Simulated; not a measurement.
Species: oxygen atom, O, net charge 0, triplet state.

Basis-set convergence of Hartree-Fock and MP2 correlation energies (hartree) with the program. Correlated levels leave the core frozen unless marked. UHF or UKS for open shells. No spin-orbit coupling. Non-relativistic.

```
basis    functions      E(HF)  E(corr, MP2)
-------  ---------  ---------  ------------
cc-pVDZ         14  -74.79217      -0.10196
cc-pVTZ         30  -74.81176      -0.14315
cc-pVQZ         55  -74.81729      -0.15759
cc-pV5Z         91  -74.81878      -0.16368
```

Extrapolating the two largest sets (X = 4 and 5) as X^-3: E(corr) = (125·(-0.16368) - 64·(-0.15759))/61 = -0.1701 Eh, an estimate of the basis-set limit. The largest set recovers 96.2 % of it, the smallest 60.0 %.
